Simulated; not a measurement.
Input (CCSD(T)/aug-cc-pVDZ):

Input:
```yaml
crystal:
  periodic: [false, false, false]
  atoms:
    - {symbol: F, position_ang: [-1.12968485, -0.21998396, 0.01408414]}
    - {symbol: C, position_ang: [-0.02344835, 0.49606341, 0.02044072]}
    - {symbol: F, position_ang: [1.14531708, -0.11072499, -0.02771129]}
basis:
  gaussian:
    orbitals: aug-cc-pVDZ
magnetization: {spin_polarized: true, initial_magnetization: 2}
correlation: {method: ccsd_t, electrons: outside_noble_gas}
output: {forces: true}
```

End of the output:

```
mean field evaluation 1: about -6437.0162 eV, gradient 1.8e1 eV
mean field evaluation 2: about -6437.0175 eV, gradient 1.8e1 eV
mean field evaluation 4: about -6439.1112 eV, gradient 3.7e0 eV
mean field evaluation 8: about -6439.3057 eV, gradient 2.4e-1 eV
mean field evaluation 16: about -6439.2564 eV, gradient 1.6e0 eV
mean field -6439.30662771 eV, -236.6401538497 hartree, gradient 1.1e-6 eV, S^2 2.007446; 0 other end points of the search recorded, 0 dependent functions left out
3 core orbitals not correlated
reference -6439.30662771 eV, -236.6401538497 hartree; 10, 8 occupied and 56, 58 virtual orbitals, 658 factors
densities: 0.43 GiB planned
second order -13.28360082 eV of doubles, -0.00000000 eV of singles
coupled cluster: 0.32 GiB planned
cycle   1  -13.17755230 eV  change    1.1e-1 eV  update   9.2e-2
cycle   2  -13.50234863 eV  change   -3.2e-1 eV  update   2.7e-2
cycle   3  -13.59914316 eV  change   -9.7e-2 eV  update   1.7e-2
cycle   4  -13.59323533 eV  change    5.9e-3 eV  update   5.2e-3
cycle   5  -13.59191801 eV  change    1.3e-3 eV  update   2.5e-3
cycle   6  -13.59379245 eV  change   -1.9e-3 eV  update   7.7e-4
cycle   7  -13.59388449 eV  change   -9.2e-5 eV  update   3.2e-4
cycle   8  -13.59381996 eV  change    6.5e-5 eV  update   1.2e-4
cycle   9  -13.59384654 eV  change   -2.7e-5 eV  update   4.4e-5
cycle  10  -13.59382961 eV  change    1.7e-5 eV  update   1.5e-5
cycle  11  -13.59383742 eV  change   -7.8e-6 eV  update   5.7e-6
cycle  12  -13.59384084 eV  change   -3.4e-6 eV  update   2.0e-6
perturbative correction -0.35884024 eV, -0.0131871357 hartree
the calculation of the forces begins
Total energy: -6453.25930880 eV, -237.1529054221 hartree
Atom 0 at    -1.129685    -0.219984     0.014084 Å, force    -0.823137    -0.556505    -0.005684 eV/Å
Atom 1 at    -0.023448     0.496063     0.020441 Å, force    -0.048763     1.031604     0.042508 eV/Å
Atom 2 at     1.145317    -0.110725    -0.027711 Å, force     0.871899    -0.475099    -0.036824 eV/Å
Dipole moment:    -0.004337     0.091745     0.003780 e Å
```

This is an excited triplet: at this geometry the singlet lies 2.05 eV lower at RI-MP2/CBS(aug-cc-pVTZ,aug-cc-pVQZ)+[CCSD(T)-MP2]/aug-cc-pVTZ.
